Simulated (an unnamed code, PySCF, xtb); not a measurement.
Donors bound to In(F)3. Isolated molecules, 0 K electronic values unless said otherwise. One relaxed conformer stands for each flexible species; it need not be the lowest. Strings in code marks are SMILES.

Quantity: electronic binding energy of the ligand (relaxed singlet parts, no counterpoise or zero-point term), in kcal/mol.

Level 1: B3LYP-D3(BJ)/def2-TZVP // PBE0-D4/def2-SVP (PySCF)
Level 2: PBE-D3(BJ)/def2-TZVP // PBE0-D4/def2-SVP (PySCF)
Level 3: HF/def2-TZVPP // PBE0-D4/def2-SVP (unnamed code)
Level 4: GFN2-xTB (xtb)

```json
[
 {"species": "NH3: [In(F)3(NH3)]", "level 2": "33.4", "level 3": "34.6", "level 4": "34.9"},
 {"species": "CH3CN: [In(F)3(CH3CN)]", "level 2": "23.4", "level 3": "26.5", "level 4": "29.8"},
 {"species": "H2O: [In(F)3(H2O)]", "level 2": "23.2", "level 3": "22.5", "level 4": "28.5"}
]
```

Task: What does level 1 give for each?

Result: 
- NH3: [In(F)3(NH3)]: 35.2
- CH3CN: [In(F)3(CH3CN)]: 25.6
- H2O: [In(F)3(H2O)]: 24.1
